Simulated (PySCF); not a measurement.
# Run times of cluster calculations

Single jobs in PySCF with density fitting, those on clusters of several parts including the runs of the parts alone, on shared hosts, each launched as `OMP_NUM_THREADS=1 python cluster_run.py task.json out`; times are rough.

| system (of a reaction: its main species) | parts or species | job | basis functions | threads × CPU | wall time | peak memory (GiB) |
| --- | --- | --- | --- | --- | --- | --- |
| bromine and hydrogen fluoride | 2 | NMR shieldings, PBE0/pcSseg-1, charges and field gradients | 104 | 1 × AMD EPYC | 24 s | 0.52 |
| iodomethane and trimethylamine | 2 | NMR shieldings, PBE0/pcSseg-1, def2-SVP on I, charges and field gradients | 171 | 1 × AMD EPYC | 64 s | 0.77 |
| C4H7O2(-) and 2 × hydrogen fluoride | 3 | interaction energy with counterpoise and decomposition, TPSS-D3(BJ)/def2-SVPD | 244 | 1 × AMD EPYC | 11 min | 0.64 |
| C2H6MgO | 3 | reaction energy, PBE0-D3(BJ)/def2-TZVPD | 203 | 1 × AMD EPYC | 28 s | 0.6 |
| C5H5B and carbon monoxide | 2 | interaction energy with counterpoise and decomposition, PBE0-D3(BJ)/def2-SVPD | 203 | 1 × AMD EPYC | 83 s | 0.75 |

| system (of a reaction: its main species) | parts or species | job | basis functions | threads × CPU |
| --- | --- | --- | --- | --- |
| C3H10OSi | 4 | reaction energy, r2SCAN-D4/def2-SVPD | 187 | 1 × AMD EPYC |
| C5H5B and carbon monoxide | 2 | excited states, KT3/6-31G, 1 singlets, 4 triplets, polarisability | 82 | 1 × AMD EPYC |
| B3H11SN3 | 1 | EPR g and hyperfine tensors, B3LYP/pcH-1 on B H N S | 295 | 1 × AMD EPYC |

(1) Estimate wall time and peak memory of the jobs in the second table.

Results:

(1) C3H10OSi, reaction energy: 71 s, 0.58 GiB; C5H5B and carbon monoxide, excited states: 49 s, 0.49 GiB; B3H11SN3, EPR g and hyperfine tensors: 2.3 min, 1.1 GiB.
